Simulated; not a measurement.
Steps of a relaxation of `CN=C(O)C=N` with RKS PBE0-D4/def2-TZVP.

```sh
$ dft run in.yaml --threads 4 --pin off --events-out ev --progress --plain --max-ram 10444MiB
```

```yaml
crystal:
  periodic: [false, false, false]
  atoms:
    - {symbol: C, position_ang: [0.445873, -1.648401, 0.755417]}
    - {symbol: N, position_ang: [1.061720, -0.424495, 0.287570]}
    - {symbol: C, position_ang: [0.372224, 0.539643, -0.197427]}
    - {symbol: O, position_ang: [1.001786, 1.665448, -0.621587]}
    - {symbol: C, position_ang: [-1.109896, 0.620352, -0.378258]}
    - {symbol: N, position_ang: [-1.753583, 1.615221, -0.865952]}
    - {symbol: H, position_ang: [1.230426, -2.335660, 1.129671]}
    - {symbol: H, position_ang: [-0.105515, -2.190303, -0.045929]}
    - {symbol: H, position_ang: [-0.267740, -1.481926, 1.593901]}
    - {symbol: H, position_ang: [1.954362, 1.498077, -0.453956]}
    - {symbol: H, position_ang: [-1.681917, -0.271893, -0.054340]}
    - {symbol: H, position_ang: [-1.070739, 2.358836, -1.115010]}
basis:
  gaussian: {orbitals: def2-TZVP}
hamiltonian: {xc: pbe0, dispersion: d4}
relax: {f_tol: 0.005, max_steps: 150}
```

Positions (Å) and forces (eV/Å) along the path, 6 of 6 steps:

```xyz
12
step=1 energy=-8228.7063 eV
C     0.446   -1.648    0.755   -0.330   -0.399    0.141
N     1.062   -0.424    0.288   -0.705    0.860   -0.443
C     0.372    0.540   -0.197    0.432   -0.543    0.281
O     1.002    1.665   -0.622    0.484   -0.659    0.335
C    -1.110    0.620   -0.378   -0.583    0.305   -0.190
N    -1.754    1.615   -0.866    1.176   -0.515    0.338
H     1.230   -2.336    1.130   -0.352    0.433   -0.221
H    -0.106   -2.190   -0.046    0.294    0.305    0.361
H    -0.268   -1.482    1.594    0.373   -0.031   -0.415
H     1.954    1.498   -0.454   -0.651    0.169   -0.139
H    -1.682   -0.272   -0.054    0.327    0.501   -0.181
H    -1.071    2.359   -1.115   -0.464   -0.426    0.133
12
step=2 energy=-8228.7704 eV
C     0.431   -1.633    0.747   -0.095   -0.206    0.079
N     1.059   -0.418    0.284   -0.185    0.194   -0.101
C     0.377    0.534   -0.194    0.138   -0.038    0.026
O     1.003    1.654   -0.616    0.121   -0.220    0.108
C    -1.098    0.605   -0.370   -0.190    0.025   -0.025
N    -1.737    1.587   -0.852    0.407   -0.062    0.058
H     1.208   -2.309    1.116   -0.119    0.107   -0.058
H    -0.113   -2.161   -0.052    0.096    0.099    0.113
H    -0.273   -1.458    1.576    0.121   -0.007   -0.132
H     1.947    1.494   -0.453   -0.195    0.085   -0.056
H    -1.658   -0.278   -0.048    0.101    0.133   -0.045
H    -1.070    2.328   -1.104   -0.200   -0.109    0.032
12
step=3 energy=-8228.7761 eV
C     0.427   -1.632    0.746   -0.008   -0.016    0.008
N     1.057   -0.418    0.284   -0.007   -0.016    0.000
C     0.379    0.532   -0.194    0.030    0.045   -0.001
O     1.002    1.650   -0.615   -0.019   -0.049    0.019
C    -1.093    0.602   -0.368   -0.035   -0.008   -0.008
N    -1.729    1.581   -0.851    0.053    0.006    0.024
H     1.199   -2.307    1.114    0.015   -0.004    0.003
H    -0.112   -2.155   -0.051   -0.005   -0.002   -0.015
H    -0.273   -1.455    1.570   -0.008    0.008    0.011
H     1.943    1.499   -0.456    0.019    0.034   -0.013
H    -1.649   -0.277   -0.047   -0.005   -0.016    0.000
H    -1.074    2.325   -1.100   -0.031    0.017   -0.027
12
step=4 energy=-8228.7763 eV
C     0.426   -1.634    0.746    0.001    0.001   -0.003
N     1.057   -0.419    0.284    0.004   -0.013    0.016
C     0.380    0.532   -0.191    0.017    0.014   -0.031
O     1.002    1.650   -0.612   -0.012   -0.021    0.011
C    -1.092    0.602   -0.367   -0.016    0.005    0.006
N    -1.728    1.582   -0.847    0.015   -0.019   -0.033
H     1.199   -2.309    1.113    0.009   -0.007    0.004
H    -0.114   -2.154   -0.051   -0.006   -0.007   -0.008
H    -0.272   -1.455    1.571   -0.007    0.002    0.008
H     1.944    1.503   -0.456    0.016    0.019   -0.007
H    -1.648   -0.278   -0.047   -0.008   -0.003    0.018
H    -1.076    2.324   -1.108   -0.012    0.027    0.019
12
step=5 energy=-8228.7766 eV
C     0.425   -1.634    0.747    0.003    0.007   -0.003
N     1.057   -0.420    0.285    0.003   -0.006    0.005
C     0.381    0.531   -0.192    0.009    0.005   -0.007
O     1.002    1.650   -0.613   -0.002   -0.009    0.005
C    -1.091    0.602   -0.368   -0.006    0.009    0.002
N    -1.728    1.580   -0.849   -0.002   -0.007   -0.004
H     1.198   -2.309    1.114    0.000   -0.004    0.002
H    -0.114   -2.155   -0.052   -0.002   -0.003    0.000
H    -0.274   -1.455    1.570   -0.003   -0.002    0.002
H     1.945    1.505   -0.457    0.004    0.008   -0.003
H    -1.647   -0.278   -0.045   -0.003   -0.001    0.000
H    -1.078    2.327   -1.106   -0.001    0.004    0.002
12
step=6 energy=-8228.7766 eV
C     0.425   -1.634    0.747    0.001    0.004   -0.001
N     1.058   -0.420    0.285   -0.001   -0.003    0.000
C     0.382    0.531   -0.192    0.004    0.000    0.002
O     1.003    1.650   -0.613    0.001   -0.003    0.002
C    -1.091    0.602   -0.367    0.000    0.002   -0.002
N    -1.728    1.580   -0.849   -0.004   -0.001    0.000
H     1.197   -2.310    1.114    0.000    0.000    0.000
H    -0.114   -2.155   -0.052    0.000    0.000    0.000
H    -0.274   -1.455    1.570    0.000    0.000    0.000
H     1.946    1.507   -0.458   -0.001    0.002   -0.001
H    -1.647   -0.278   -0.045    0.000    0.001    0.000
H    -1.080    2.328   -1.106    0.002   -0.001    0.000
```

Run time 24 s (4 threads of an Arm Neoverse V1 on a shared host); peak host memory 0.58 GiB.
